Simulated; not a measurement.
# Antifluorite Na2Se: properties by level of theory

```
level (code)                   equilibrium lattice constant a (Å)  bulk modulus B0 (GPa)  cohesive energy (eV/atom)  band gap (eV)  enthalpy of formation (eV/atom)
-----------------------------  ----------------------------------  ---------------------  -------------------------  -------------  -------------------------------
LDA                                                6.644                    [?]                        [?]           1.82                              [?]
PBEsol-D3(BJ)                                        [?]                   29.1                       3.06            [?]                              [?]
B3LYP (VWN-RPA form)                                 [?]                   24.3                        [?]           3.35                           -1.312
HSE06                                              6.801                    [?]                       2.68            [?]                              [?]
```

Problem. Fill in the missing entries.

Solution. 
- LDA, bulk modulus B0 (GPa): 28.7
- LDA, cohesive energy (eV/atom): 3.08
- LDA, enthalpy of formation (eV/atom): -1.076
- PBEsol-D3(BJ), equilibrium lattice constant a (Å): 6.637
- PBEsol-D3(BJ), band gap (eV): 2.17
- PBEsol-D3(BJ), enthalpy of formation (eV/atom): -1.070
- B3LYP (VWN-RPA form), equilibrium lattice constant a (Å): 6.848
- B3LYP (VWN-RPA form), cohesive energy (eV/atom): 2.57
- HSE06, bulk modulus B0 (GPa): 25.5
- HSE06, band gap (eV): 2.94
- HSE06, enthalpy of formation (eV/atom): -1.184

Computed values are for a static lattice. Spin–orbit coupling is included only where a level's name says +SOC; with heavier elements it mostly lowers gaps and can invert bands.  Band gaps are at the measured cell; PBEsol-D3(BJ) at the level's own equilibrium cell. Cutoffs and k meshes differ between the levels. The program's density-functional and Hartree–Fock values are scalar-relativistic unless marked +SOC, with PAW data made under PBE.

The program's density-functional and Hartree–Fock values are scalar-relativistic unless marked +SOC, with PAW data made under PBE.

Free atoms are spin-polarised, in the lowest state found; at levels without +SOC their spin–orbit coupling is left out.
